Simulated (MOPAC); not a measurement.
# C4H7ClO (SMILES C=COCCCl): PM7-HH

Wanted: a structure relaxation of C4H7ClO. 

The calculation is run with MOPAC 23.2.5.

26 further runs of the same task are left out: 26 set aside as unsound or not needed.

**1. The system as given**

C4H7ClO: 13 atoms, total charge 0, spin state singlet. SMILES: `C=COCCCl`. All atoms were displaced at random from a relaxed shape. This is a higher conformer, about 11 kJ/mol above the lowest found by a separate search. The run starts from this shape.

Bond lengths: C1–C2 1.305 Å, C2–O3 1.355 Å, O3–C4 1.391 Å, C4–C5 1.534 Å, C5–Cl6 1.764 Å, C1–H7 1.080 Å, C1–H8 1.095 Å, C2–H9 1.121 Å, C4–H10 1.067 Å, C4–H11 1.095 Å, C5–H12 1.091 Å, C5–H13 1.094 Å. Some angles: C1–C2–O3 123.3°, C2–O3–C4 114.3°, O3–C4–C5 106.7°, C4–C5–Cl6 110.1°, C1–C2–H9 119.6°, O3–C2–H9 117.1°, C2–C1–H7 122.0°, C2–C1–H8 121.0°, O3–C4–H10 113.9°, O3–C4–H11 111.8°.

**2. A structure relaxation at PM7-HH**

input.mop reads:

```
PM7-HH GNORM=0.01 PRECISE CYCLES=300 GRADIENTS DISP EF AUX(PRECISION=6) T=10M THREADS=1
PM7-HH optimise

C -1.564903 1 -1.933700 1 0.961697 1
C -0.767272 1 -1.293517 1 0.151251 1
O -0.255292 1 -0.069129 1 0.423875 1
C 0.564304 1 0.444912 1 -0.575776 1
C 1.027072 1 1.828215 1 -0.099497 1
Cl 2.102657 1 2.552607 1 -1.294997 1
H -1.937797 1 -2.921991 1 0.734877 1
H -1.877914 1 -1.490204 1 1.912265 1
H -0.444145 1 -1.780036 1 -0.805503 1
H 0.081075 1 0.547987 1 -1.521705 1
H 1.449214 1 -0.179734 1 -0.737383 1
H 1.553940 1 1.753043 1 0.852656 1
H 0.163720 1 2.488953 1 0.025790 1
```

On the command line:

```console
$ mopac input.mop
```

input.out:

```text
MOPAC v23.2.5
PM7-HH CALCULATION RESULTS

 *  PM7        - The PM7 Hamiltonian to be used
 *  PRECISE    - TIGHTER CRITERIA TO BE USED
 *  EF         - USE EF ROUTINE FOR MINIMUM SEARCH
 *  THREADS=1  - MULTI-THREADING NOT USED
 *  CYCLES=    - DO A MAXIMUM OF 300 STEPS
 *  GNORM      - EXIT WHEN GRADIENT NORM DROPS BELOW 0.010
 *  AUX        - OUTPUT AUXILIARY INFORMATION
 *  GRADIENTS  - ALL GRADIENTS TO BE PRINTED
 *  DISP       - PRINT DISPERSION AND HYDROGEN BOND ENERGIES
PM7-HH GNORM=0.01 PRECISE CYCLES=300 GRADIENTS DISP EF AUX(PRECISION=6) T=10M THREADS=1
 PM7-HH optimise

   ATOM   CHEMICAL          X               Y               Z
  NUMBER   SYMBOL      (ANGSTROMS)     (ANGSTROMS)     (ANGSTROMS)

     1       C         -1.56490300  *  -1.93370000  *   0.96169700  *
     2       C         -0.76727200  *  -1.29351700  *   0.15125100  *
     3       O         -0.25529200  *  -0.06912900  *   0.42387500  *
     4       C          0.56430400  *   0.44491200  *  -0.57577600  *
     5       C          1.02707200  *   1.82821500  *  -0.09949700  *
     6      Cl          2.10265700  *   2.55260700  *  -1.29499700  *
     7       H         -1.93779700  *  -2.92199100  *   0.73487700  *
     8       H         -1.87791400  *  -1.49020400  *   1.91226500  *
     9       H         -0.44414500  *  -1.78003600  *  -0.80550300  *
    10       H          0.08107500  *   0.54798700  *  -1.52170500  *
    11       H          1.44921400  *  -0.17973400  *  -0.73738300  *
    12       H          1.55394000  *   1.75304300  *   0.85265600  *
    13       H          0.16372000  *   2.48895300  *   0.02579000  *

          CARTESIAN COORDINATES

    NO.       ATOM           X           Y           Z

     1         C         -1.5649     -1.9337      0.9617
     2         C         -0.7673     -1.2935      0.1513
     3         O         -0.2553     -0.0691      0.4239
     4         C          0.5643      0.4449     -0.5758
     5         C          1.0271      1.8282     -0.0995
     6        Cl          2.1027      2.5526     -1.2950
     7         H         -1.9378     -2.9220      0.7349
     8         H         -1.8779     -1.4902      1.9123
     9         H         -0.4441     -1.7800     -0.8055
    10         H          0.0811      0.5480     -1.5217
    11         H          1.4492     -0.1797     -0.7374
    12         H          1.5539      1.7530      0.8527
    13         H          0.1637      2.4890      0.0258

           Empirical Formula: C4 H7 O Cl  =    13 atoms

      MOLECULAR POINT GROUP   :   Cs

      RHF CALCULATION, NO. OF DOUBLY OCCUPIED LEVELS = 18

          Geometry optimization using EF

          DIAGONAL MATRIX USED AS START HESSIAN

 CYCLE:     1 TIME:   0.008 TIME LEFT: 10.00M  GRAD.:   290.205 HEAT: -25.41280
 CYCLE:     2 TIME:   0.023 TIME LEFT: 10.00M  GRAD.:   117.248 HEAT: -27.83067
 CYCLE:     3 TIME:   0.008 TIME LEFT: 10.00M  GRAD.:    64.055 HEAT: -30.69405
 CYCLE:     4 TIME:   0.000 TIME LEFT: 10.00M  GRAD.:    35.807 HEAT: -32.02827
 CYCLE:     5 TIME:   0.016 TIME LEFT: 10.00M  GRAD.:    33.672 HEAT: -32.43230
 CYCLE:     6 TIME:   0.016 TIME LEFT: 10.00M  GRAD.:    16.161 HEAT: -32.64134
 CYCLE:     7 TIME:   0.008 TIME LEFT: 10.00M  GRAD.:    22.978 HEAT: -32.64300
 CYCLE:     8 TIME:   0.000 TIME LEFT: 10.00M  GRAD.:     9.295 HEAT: -32.80148
 CYCLE:     9 TIME:   0.016 TIME LEFT: 10.00M  GRAD.:     8.685 HEAT: -32.83698
 CYCLE:    10 TIME:   0.008 TIME LEFT: 10.00M  GRAD.:     6.420 HEAT: -32.88755
 CYCLE:    11 TIME:   0.008 TIME LEFT: 10.00M  GRAD.:     6.594 HEAT: -32.94689
 CYCLE:    12 TIME:   0.000 TIME LEFT: 10.00M  GRAD.:     6.599 HEAT: -33.02220
 CYCLE:    13 TIME:   0.008 TIME LEFT: 10.00M  GRAD.:     7.150 HEAT: -33.06502
 CYCLE:    14 TIME:   0.008 TIME LEFT: 10.00M  GRAD.:     9.117 HEAT: -33.08684
 CYCLE:    15 TIME:   0.008 TIME LEFT: 10.00M  GRAD.:     6.851 HEAT: -33.12988
 CYCLE:    16 TIME:   0.008 TIME LEFT: 10.00M  GRAD.:     5.340 HEAT: -33.17095
 CYCLE:    17 TIME:   0.008 TIME LEFT: 10.00M  GRAD.:     3.559 HEAT: -33.21213
 CYCLE:    18 TIME:   0.008 TIME LEFT: 10.00M  GRAD.:     2.984 HEAT: -33.24467
 CYCLE:    19 TIME:   0.008 TIME LEFT: 10.00M  GRAD.:     2.757 HEAT: -33.25817
 CYCLE:    20 TIME:   0.008 TIME LEFT: 10.00M  GRAD.:     2.012 HEAT: -33.27950
 CYCLE:    21 TIME:   0.008 TIME LEFT: 10.00M  GRAD.:     1.399 HEAT: -33.28466
 CYCLE:    22 TIME:   0.000 TIME LEFT: 10.00M  GRAD.:     1.072 HEAT: -33.28733
 CYCLE:    23 TIME:   0.008 TIME LEFT: 10.00M  GRAD.:     0.960 HEAT: -33.28979
 CYCLE:    24 TIME:   0.008 TIME LEFT: 10.00M  GRAD.:     0.781 HEAT: -33.29164
 CYCLE:    25 TIME:   0.008 TIME LEFT: 10.00M  GRAD.:     0.532 HEAT: -33.29254
 CYCLE:    26 TIME:   0.008 TIME LEFT: 10.00M  GRAD.:     0.360 HEAT: -33.29292
 CYCLE:    27 TIME:   0.008 TIME LEFT: 10.00M  GRAD.:     0.340 HEAT: -33.29319
 CYCLE:    28 TIME:   0.008 TIME LEFT: 10.00M  GRAD.:     0.343 HEAT: -33.29346
 CYCLE:    29 TIME:   0.008 TIME LEFT: 10.00M  GRAD.:     0.274 HEAT: -33.29364
 CYCLE:    30 TIME:   0.008 TIME LEFT: 10.00M  GRAD.:     0.199 HEAT: -33.29375
 CYCLE:    31 TIME:   0.000 TIME LEFT: 10.00M  GRAD.:     0.169 HEAT: -33.29383
 CYCLE:    32 TIME:   0.008 TIME LEFT: 10.00M  GRAD.:     0.159 HEAT: -33.29389
 CYCLE:    33 TIME:   0.008 TIME LEFT: 10.00M  GRAD.:     0.145 HEAT: -33.29393
 CYCLE:    34 TIME:   0.008 TIME LEFT: 10.00M  GRAD.:     0.153 HEAT: -33.29398
 CYCLE:    35 TIME:   0.008 TIME LEFT: 10.00M  GRAD.:     0.212 HEAT: -33.29405
 CYCLE:    36 TIME:   0.008 TIME LEFT: 10.00M  GRAD.:     0.319 HEAT: -33.29419
 CYCLE:    37 TIME:   0.008 TIME LEFT: 10.00M  GRAD.:     0.512 HEAT: -33.29452
 CYCLE:    38 TIME:   0.008 TIME LEFT: 10.00M  GRAD.:     0.363 HEAT: -33.29500
 CYCLE:    39 TIME:   0.008 TIME LEFT:  9.99M  GRAD.:     0.762 HEAT: -33.29473
 CYCLE:    40 TIME:   0.008 TIME LEFT:  9.99M  GRAD.:     0.219 HEAT: -33.29538
 CYCLE:    41 TIME:   0.008 TIME LEFT:  9.99M  GRAD.:     0.173 HEAT: -33.29544
 CYCLE:    42 TIME:   0.008 TIME LEFT:  9.99M  GRAD.:     0.137 HEAT: -33.29557
 CYCLE:    43 TIME:   0.008 TIME LEFT:  9.99M  GRAD.:     0.066 HEAT: -33.29560
 CYCLE:    44 TIME:   0.008 TIME LEFT:  9.99M  GRAD.:     0.053 HEAT: -33.29560
 CYCLE:    45 TIME:   0.008 TIME LEFT:  9.99M  GRAD.:     0.112 HEAT: -33.29560
 CYCLE:    46 TIME:   0.008 TIME LEFT:  9.99M  GRAD.:     0.054 HEAT: -33.29562
 CYCLE:    47 TIME:   0.000 TIME LEFT:  9.99M  GRAD.:     0.044 HEAT: -33.29562
 CYCLE:    48 TIME:   0.008 TIME LEFT:  9.99M  GRAD.:     0.045 HEAT: -33.29563
 CYCLE:    49 TIME:   0.008 TIME LEFT:  9.99M  GRAD.:     0.134 HEAT: -33.29568
 CYCLE:    50 TIME:   0.008 TIME LEFT:  9.99M  GRAD.:     0.123 HEAT: -33.29571
 CYCLE:    51 TIME:   0.008 TIME LEFT:  9.99M  GRAD.:     0.230 HEAT: -33.29586
 CYCLE:    52 TIME:   0.008 TIME LEFT:  9.99M  GRAD.:     0.171 HEAT: -33.29592
 CYCLE:    53 TIME:   0.008 TIME LEFT:  9.99M  GRAD.:     0.157 HEAT: -33.29601
 CYCLE:    54 TIME:   0.008 TIME LEFT:  9.99M  GRAD.:     0.087 HEAT: -33.29606
 CYCLE:    55 TIME:   0.000 TIME LEFT:  9.99M  GRAD.:     0.053 HEAT: -33.29611
 CYCLE:    56 TIME:   0.008 TIME LEFT:  9.99M  GRAD.:     0.038 HEAT: -33.29613
 CYCLE:    57 TIME:   0.008 TIME LEFT:  9.99M  GRAD.:     0.015 HEAT: -33.29613
 CYCLE:    58 TIME:   0.008 TIME LEFT:  9.99M  GRAD.:     0.010 HEAT: -33.29613
 CYCLE:    59 TIME:   0.008 TIME LEFT:  9.99M  GRAD.:     0.015 HEAT: -33.29613
 CYCLE:    60 TIME:   0.008 TIME LEFT:  9.99M  GRAD.:     0.006 HEAT: -33.29613

     GRADIENT =  0.00580 IS LESS THAN CUTOFF =  0.01000

 -------------------------------------------------------------------------------
 PM7-HH GNORM=0.01 PRECISE CYCLES=300 GRADIENTS DISP EF AUX(PRECISION=6) T=10M THREADS=1
 PM7-HH optimise

     GEOMETRY OPTIMISED USING EIGENVECTOR FOLLOWING (EF).
     SCF FIELD WAS ACHIEVED

                              PM7-HH CALCULATION

          FINAL HEAT OF FORMATION =        -33.29613 KCAL/MOL =    -139.31101 KJ/MOL

          TOTAL ENERGY            =     -26457.96532 KCAL/MOL = ELECTRONIC ENERGY + CORE-CORE REPULSION
          ENERGY OF ATOMS         =      26421.01244 KCAL/MOL
                              SUM =        -36.95288 KCAL/MOL
          DISPERSION ENERGY       =         -0.93990 KCAL/MOL
          H - H CORRECTION ENERGY =          4.59665 KCAL/MOL
                              SUM =        -33.29613 KCAL/MOL = FINAL HEAT OF FORMATION

          TOTAL ENERGY            =      -1147.32597 EV
          ELECTRONIC ENERGY       =      -4156.05526 EV
          CORE-CORE REPULSION     =       3008.72930 EV
          COSMO AREA              =        144.50 SQUARE ANGSTROMS
          COSMO VOLUME            =        130.63 CUBIC ANGSTROMS

          GRADIENT NORM           =          0.00580          =       0.00161 PER ATOM
          IONIZATION POTENTIAL    =          9.608006 EV
          HOMO LUMO ENERGIES (EV) =         -9.608  0.379
          NO. OF FILLED LEVELS    =         18
          MOLECULAR WEIGHT        =        106.5517         POINT GROUP:  Cs

          MOLECULAR DIMENSIONS (Angstroms)

            Atom       Atom       Distance
            H     7   Cl     6     7.12337
            H    11    H    13     2.96498
            H    10    H    12     2.88628

          SCF CALCULATIONS        =         66

          WALL-CLOCK TIME         =      0.469 SECONDS
          COMPUTATION TIME        =      0.397 SECONDS

       FINAL  POINT  AND  DERIVATIVES

   PARAMETER     ATOM    TYPE            VALUE        GRADIENT
      1          1  C    CARTESIAN X    -1.555339     -0.000592  KCAL/ANGSTROM
      2          1  C    CARTESIAN Y    -1.862708      0.000564  KCAL/ANGSTROM
      3          1  C    CARTESIAN Z     1.018709      0.000452  KCAL/ANGSTROM
      4          2  C    CARTESIAN X    -0.748847     -0.001846  KCAL/ANGSTROM
      5          2  C    CARTESIAN Y    -1.347840      0.000673  KCAL/ANGSTROM
      6          2  C    CARTESIAN Z     0.087085     -0.000521  KCAL/ANGSTROM
      7          3  O    CARTESIAN X    -0.250375     -0.000508  KCAL/ANGSTROM
      8          3  O    CARTESIAN Y    -0.100340      0.000755  KCAL/ANGSTROM
      9          3  O    CARTESIAN Z     0.358184      0.000217  KCAL/ANGSTROM
     10          4  C    CARTESIAN X     0.612317     -0.001123  KCAL/ANGSTROM
     11          4  C    CARTESIAN Y     0.434439      0.000093  KCAL/ANGSTROM
     12          4  C    CARTESIAN Z    -0.649159     -0.000259  KCAL/ANGSTROM
     13          5  C    CARTESIAN X     0.994230     -0.000339  KCAL/ANGSTROM
     14          5  C    CARTESIAN Y     1.794796     -0.000148  KCAL/ANGSTROM
     15          5  C    CARTESIAN Z    -0.072685      0.000087  KCAL/ANGSTROM
     16          6 Cl    CARTESIAN X     2.081779      0.002792  KCAL/ANGSTROM
     17          6 Cl    CARTESIAN Y     2.578728     -0.001191  KCAL/ANGSTROM
     18          6 Cl    CARTESIAN Z    -1.237418      0.000603  KCAL/ANGSTROM
     19          7  H    CARTESIAN X    -2.009381      0.000742  KCAL/ANGSTROM
     20          7  H    CARTESIAN Y    -2.840596     -0.000393  KCAL/ANGSTROM
     21          7  H    CARTESIAN Z     0.915645      0.000139  KCAL/ANGSTROM
     22          8  H    CARTESIAN X    -1.798455      0.001768  KCAL/ANGSTROM
     23          8  H    CARTESIAN Y    -1.325379     -0.000969  KCAL/ANGSTROM
     24          8  H    CARTESIAN Z     1.931185      0.000307  KCAL/ANGSTROM
     25          9  H    CARTESIAN X    -0.453534     -0.000273  KCAL/ANGSTROM
     26          9  H    CARTESIAN Y    -1.808079      0.000001  KCAL/ANGSTROM
     27          9  H    CARTESIAN Z    -0.845605     -0.000078  KCAL/ANGSTROM
     28         10  H    CARTESIAN X     0.042639     -0.000313  KCAL/ANGSTROM
     29         10  H    CARTESIAN Y     0.533427     -0.000321  KCAL/ANGSTROM
     30         10  H    CARTESIAN Z    -1.600670     -0.000409  KCAL/ANGSTROM
     31         11  H    CARTESIAN X     1.497917      0.001563  KCAL/ANGSTROM
     32         11  H    CARTESIAN Y    -0.231219      0.001597  KCAL/ANGSTROM
     33         11  H    CARTESIAN Z    -0.760270     -0.000029  KCAL/ANGSTROM
     34         12  H    CARTESIAN X     1.554278      0.000527  KCAL/ANGSTROM
     35         12  H    CARTESIAN Y     1.696488     -0.000408  KCAL/ANGSTROM
     36         12  H    CARTESIAN Z     0.881683     -0.000323  KCAL/ANGSTROM
     37         13  H    CARTESIAN X     0.109873     -0.002398  KCAL/ANGSTROM
     38         13  H    CARTESIAN Y     2.456783     -0.000254  KCAL/ANGSTROM
     39         13  H    CARTESIAN Z     0.044731     -0.000189  KCAL/ANGSTROM

   ATOM   CHEMICAL          X               Y               Z
  NUMBER   SYMBOL      (ANGSTROMS)     (ANGSTROMS)     (ANGSTROMS)

     1       C         -1.55533904  *  -1.86270836  *   1.01870880  *
     2       C         -0.74884728  *  -1.34784008  *   0.08708489  *
     3       O         -0.25037504  *  -0.10033981  *   0.35818363  *
     4       C          0.61231723  *   0.43443907  *  -0.64915866  *
     5       C          0.99422962  *   1.79479582  *  -0.07268493  *
     6      Cl          2.08177905  *   2.57872822  *  -1.23741847  *
     7       H         -2.00938105  *  -2.84059639  *   0.91564503  *
     8       H         -1.79845473  *  -1.32537936  *   1.93118475  *
     9       H         -0.45353388  *  -1.80807866  *  -0.84560537  *
    10       H          0.04263864  *   0.53342720  *  -1.60066995  *
    11       H          1.49791704  *  -0.23121852  *  -0.76026971  *
    12       H          1.55427770  *   1.69648766  *   0.88168261  *
    13       H          0.10987314  *   2.45678332  *   0.04473075  *

                             CARTESIAN COORDINATES

   1    C       -1.555339045    -1.862708362     1.018708795
   2    C       -0.748847282    -1.347840081     0.087084894
   3    O       -0.250375045    -0.100339805     0.358183633
   4    C        0.612317228     0.434439066    -0.649158655
   5    C        0.994229619     1.794795823    -0.072684928
   6   Cl        2.081779054     2.578728217    -1.237418470
   7    H       -2.009381047    -2.840596394     0.915645028
   8    H       -1.798454733    -1.325379361     1.931184750
   9    H       -0.453533877    -1.808078663    -0.845605374
  10    H        0.042638644     0.533427195    -1.600669948
  11    H        1.497917036    -0.231218519    -0.760269709
  12    H        1.554277700     1.696487657     0.881682612
  13    H        0.109873138     2.456783322     0.044730745

           Empirical Formula: C4 H7 O Cl  =    13 atoms

      MOLECULAR POINT GROUP   :   Cs

                  EIGENVALUES
 -30.68019 -28.30964 -26.42933 -24.50501 -21.60971 -20.14631 -17.89871 -17.13647
 -15.69475 -14.53989 -14.34657 -13.80325 -13.29981 -12.46544 -12.39501 -11.16688
 -11.08621  -9.60801   0.37929   0.98520   1.90546   3.00032   4.33106   4.55670
   5.08839   5.10284   5.11574   5.25038   5.56612   6.21873   6.66820  70.01004
  70.04319  70.04715  70.32247  70.32661

              NET ATOMIC CHARGES AND DIPOLE CONTRIBUTIONS

  ATOM NO.   TYPE          CHARGE      No. of ELECS.   s-Pop       p-Pop       d-Pop
    1          C          -0.423711        4.4237     1.08823     3.33548
    2          C           0.100123        3.8999     1.11006     2.78982
    3          O          -0.350362        6.3504     1.87007     4.48030
    4          C          -0.067059        4.0671     1.09969     2.96737
    5          C          -0.196700        4.1967     1.11182     3.08488
    6         Cl          -0.151653        7.1517     1.98431     5.16141     0.00593
    7          H           0.162472        0.8375     0.83753
    8          H           0.169654        0.8303     0.83035
    9          H           0.133591        0.8664     0.86641
   10          H           0.141468        0.8585     0.85853
   11          H           0.141502        0.8585     0.85850
   12          H           0.170359        0.8296     0.82964
   13          H           0.170315        0.8297     0.82969
 DIPOLE           X         Y         Z       TOTAL
 POINT-CHG.    -0.342    -1.256    -0.556     1.416
 HYBRID        -0.034     0.145     0.190     0.242
 SUM           -0.376    -1.111    -0.365     1.228

          ATOMIC ORBITAL ELECTRON POPULATIONS

     Atom    s        px        py        pz      x^2-y^2     xz        z^2       yz        xy
    1  C   1.08823   1.10008   1.13014   1.10527
    2  C   1.11006   0.94409   0.82566   1.02007
    3  O   1.87007   1.64151   1.37808   1.46070
    4  C   1.09969   1.01366   0.98153   0.97218
    5  C   1.11182   1.05395   1.01279   1.01814
    6 Cl   1.98431   1.68696   1.83108   1.64338   0.00079   0.00164   0.00096   0.00107   0.00148
    7  H   0.83753
    8  H   0.83035
    9  H   0.86641
   10  H   0.85853
   11  H   0.85850
   12  H   0.82964
   13  H   0.82969

 *                    *
 * JOB ENDED NORMALLY *
 *                    *

 TOTAL JOB TIME:             0.48 SECONDS

 == MOPAC DONE ==
```

It took 0.5 s on 1 thread of Arm Neoverse N1, shared host.

Step by step:

| step | energy from the first frame kept (eV) | largest force (eV/Å) |
| --- | --- | --- |
| 0 | 0.0000 | 8.7813 |
| 3 | -0.2869 | 0.9410 |
| 6 | -0.3135 | 0.5990 |
| 9 | -0.3241 | 0.1414 |
| 12 | -0.3318 | 0.1716 |
| 15 | -0.3364 | 0.1129 |
| 18 | -0.3402 | 0.0576 |
| 21 | -0.3415 | 0.0199 |
| 24 | -0.3417 | 0.0118 |
| 27 | -0.3417 | 0.0065 |
| 30 | -0.3418 | 0.0036 |
| 33 | -0.3418 | 0.0037 |
| 36 | -0.3418 | 0.0125 |
| 39 | -0.3418 | 0.0044 |
| 42 | -0.3418 | 0.0019 |
| 45 | -0.3418 | 0.0011 |
| 48 | -0.3418 | 0.0029 |
| 51 | -0.3418 | 0.0038 |
| 54 | -0.3419 | 0.0010 |
| 57 | -0.3419 | 0.0002 |
| 59 | -0.3419 | 0.0001 |

After the run. Bond lengths: C1–C2 1.335 Å, C2–O3 1.370 Å, O3–C4 1.430 Å, C4–C5 1.526 Å, C5–Cl6 1.776 Å, C1–H7 1.083 Å, C1–H8 1.086 Å, C2–H9 1.081 Å, C4–H10 1.113 Å, C4–H11 1.113 Å, C5–H12 1.111 Å, C5–H13 1.111 Å. Some angles: C1–C2–O3 115.6°, C2–O3–C4 114.9°, O3–C4–C5 102.6°, C4–C5–Cl6 107.4°, C1–C2–H9 127.1°, O3–C2–H9 117.3°, C2–C1–H7 122.3°, C2–C1–H8 122.0°, O3–C4–H10 109.1°, O3–C4–H11 109.1°.

**3. Outcome**

At PM7-HH:

```
               quantity           value
total energy at the end    -42.16345 Eh
          dipole moment          1.23 D
            HOMO energy        -9.61 eV
            LUMO energy         0.38 eV
          HOMO–LUMO gap         9.99 eV
      dispersion energy    -3.93 kJ/mol
      heat of formation  -33.3 kcal/mol
```

What this shows: At the final geometry: Bond lengths: C1–C2 1.335 Å, C2–O3 1.370 Å, O3–C4 1.430 Å, C4–C5 1.526 Å, C5–Cl6 1.776 Å, C1–H7 1.083 Å, C1–H8 1.086 Å, C2–H9 1.081 Å, C4–H10 1.113 Å, C4–H11 1.113 Å, C5–H12 1.111 Å, C5–H13 1.111 Å. Some angles: C1–C2–O3 115.6°, C2–O3–C4 114.9°, O3–C4–C5 102.6°, C4–C5–Cl6 107.4°, C1–C2–H9 127.1°, O3–C2–H9 117.3°, C2–C1–H7 122.3°, C2–C1–H8 122.0°, O3–C4–H10 109.1°, O3–C4–H11 109.1°. The optimisation took 59 steps and changed the energy by -0.342 eV.
